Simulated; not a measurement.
**Rutile MgF2: smallest direct gap on the k points sampled by level of theory**

No measured value is used here.

```json
[
 {"level (code)": "LDA", "value (eV)": "6.80"},
 {"level (code)": "PBE", "value (eV)": "7.15"},
 {"level (code)": "r²SCAN0", "value (eV)": "10.80"},
 {"level (code)": "Hartree–Fock", "value (eV)": "19.84"},
 {"level (code)": "G0W0@HSE06", "value (eV)": "12.99"}
]
```

Computed values are for a static lattice.  G0W0@HSE06: GW on a hybrid start was not checked against another program. Values are at the measured cell (atoms relaxed with PBEsol). Cutoffs and k meshes differ between the levels. The program's density-functional and Hartree–Fock values are scalar-relativistic unless marked +SOC, with PAW data made under PBE.

The program is an electronic-structure code.
